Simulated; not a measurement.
**[OH···H···Cl], doublet along the distance O1-H3**

Starting geometry:

```json
{"atom": "O", "x (Å)": "-0.8436", "y (Å)": "-0.2316", "z (Å)": "0.0000"}
{"atom": "H", "x (Å)": "-1.0929", "y (Å)": "0.6949", "z (Å)": "0.0000"}
{"atom": "H", "x (Å)": "0.1160", "y (Å)": "-0.2316", "z (Å)": "0.0000"}
{"atom": "Cl", "x (Å)": "1.8204", "y (Å)": "-0.2316", "z (Å)": "0.0000"}
```

From there H3 is moved from one fragment to the other while all else, the fragments' distance too, stays fixed; atoms are numbered as listed. Energies are in kJ/mol, counted from the starting geometry at the same level.

Basis cc-pVDZ. Correlated methods freeze the noble-gas cores. Prefix R: restricted or restricted open-shell reference; prefix U: unrestricted.

Coupled cluster chose its determinant by trial CCSD, here up to 0.31 eV above the lowest Hartree–Fock solution of its kind, and MP2 stands on that determinant too.

Full CI isn't at hand for all of this; UCCSDT(Q) serves as the reference, and is uncertain by about the last step of the cluster series. The frozen core follows each run's orbitals, which can shift R against U totals by a few meV.

```json
{"distance O1-H3 (Å)": "0.892", "UCCSDT(Q)": "13.2", "error RMP2": "-1.1", "error UMP2": "-1.2", "error RCCSD": "-1.5", "error UCCSD(T)": "-0.2", "error BCCD(T)": "-0.3", "error UCCSDT": "-0.2"}
{"distance O1-H3 (Å)": "0.960", "UCCSDT(Q)": "0.0", "error RMP2": "0.0", "error UMP2": "0.0", "error RCCSD": "0.0", "error UCCSD(T)": "0.0", "error BCCD(T)": "0.0", "error UCCSDT": "0.0"}
{"distance O1-H3 (Å)": "1.010", "UCCSDT(Q)": "4.0", "error RMP2": "1.0", "error UMP2": "1.5", "error RCCSD": "1.4", "error UCCSD(T)": "0.2", "error BCCD(T)": "0.2", "error UCCSDT": "0.1"}
{"distance O1-H3 (Å)": "1.061", "UCCSDT(Q)": "14.1", "error RMP2": "1.4", "error UMP2": "4.2", "error RCCSD": "3.0", "error UCCSD(T)": "0.5", "error BCCD(T)": "0.5", "error UCCSDT": "0.3"}
{"distance O1-H3 (Å)": "1.111", "UCCSDT(Q)": "25.3", "error RMP2": "-1.5", "error UMP2": "9.3", "error RCCSD": "4.7", "error UCCSD(T)": "0.7", "error BCCD(T)": "0.7", "error UCCSDT": "0.4"}
{"distance O1-H3 (Å)": "1.162", "UCCSDT(Q)": "34.9", "error RMP2": "14.1", "error UMP2": "15.7", "error RCCSD": "6.4", "error UCCSD(T)": "0.9", "error BCCD(T)": "0.8", "error UCCSDT": "0.4"}
{"distance O1-H3 (Å)": "1.213", "UCCSDT(Q)": "40.6", "error RMP2": "24.2", "error UMP2": "18.4", "error RCCSD": "5.5", "error UCCSD(T)": "0.9", "error BCCD(T)": "0.7", "error UCCSDT": "0.3"}
{"distance O1-H3 (Å)": "1.263", "UCCSDT(Q)": "42.6", "error RMP2": "21.8", "error UMP2": "17.3", "error RCCSD": "3.8", "error UCCSD(T)": "0.7", "error BCCD(T)": "0.6", "error UCCSDT": "0.1"}
{"distance O1-H3 (Å)": "1.314", "UCCSDT(Q)": "42.8", "error RMP2": "18.1", "error UMP2": "14.9", "error RCCSD": "2.1", "error UCCSD(T)": "0.4", "error BCCD(T)": "0.3", "error UCCSDT": "-0.1"}
```

Errors are those of relative energies. In total energy the starting point itself misses UCCSDT(Q) by: RMP2 82.7, UMP2 84.6, RCCSD 17.6, UCCSD(T) 3.0, BCCD(T) 3.0, UCCSDT 1.8 kJ/mol.

Spread of the error over the points with a reference, to 1.314 Å (largest less smallest): UCCSDT 0.6, BCCD(T) 1.1, UCCSD(T) 1.1, RCCSD 7.9, UMP2 19.5, RMP2 25.7 kJ/mol.

Run times: 182 timed runs behind this (inputs of 4 atoms) took 0.69 to 53 s of wall time each (median 6 s), on one thread of Arm Neoverse V1. For example: BCCD(T)/cc-pVDZ (9 runs), 4.9 to 8 s each; CCSD(T)/cc-pVDZ (18 runs), 5.5 to 28 s each; CCSDT(Q)/cc-pVDZ (18 runs), 39 to 53 s each. Launch command: `dft run in.yaml --threads 1 --pin off --events-out ev --progress --plain --max-ram 2393MiB`. This isn't a like-for-like benchmark. The hosts were shared, so the times are rough. The program was a development build.
